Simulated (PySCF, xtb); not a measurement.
Bonds broken one at a time in the series allyl-X. Gas-phase values, no solvent. One relaxed conformer stands for each flexible species; it need not be the lowest. Strings in code marks are SMILES.

Quantity: homolytic bond dissociation enthalpy at 298 K (no spin–orbit term), in kJ/mol. Enthalpy corrections at 298 K come from GFN2-xTB frequencies (xtb).

Level 1: PBE-D3(BJ)/def2-TZVP // PBE0-D4/def2-TZVP (PySCF)
Level 2: BP86/6-31G* // PBE0-D4/def2-TZVP (PySCF)
Level 3: PBE/6-31G* // PBE0-D4/def2-TZVP (PySCF)
Level 4: SVWN5/6-31G* // PBE0-D4/def2-TZVP (PySCF)

```tsv
species	level 2	level 3	level 4
C–Si bond of `C=CC[SiH3]` (C–C–C–Si torsion 106°), giving `[CH2]C=C` and `[SiH3]`	270.1	277.7	334.9
C–C bond of `C=CCCO`, giving `[CH2]C=C` and `[CH2]O`	286.0	297.6	368.5
C–N bond of `C=CCN`, giving `[CH2]C=C` and `[NH2]`	292.6	303.6	394.2
```

What does level 1 give for each?


- C–Si bond of `C=CC[SiH3]` (C–C–C–Si torsion 106°), giving `[CH2]C=C` and `[SiH3]`: 284.1
- C–C bond of `C=CCCO`, giving `[CH2]C=C` and `[CH2]O`: 289.0
- C–N bond of `C=CCN`, giving `[CH2]C=C` and `[NH2]`: 297.7
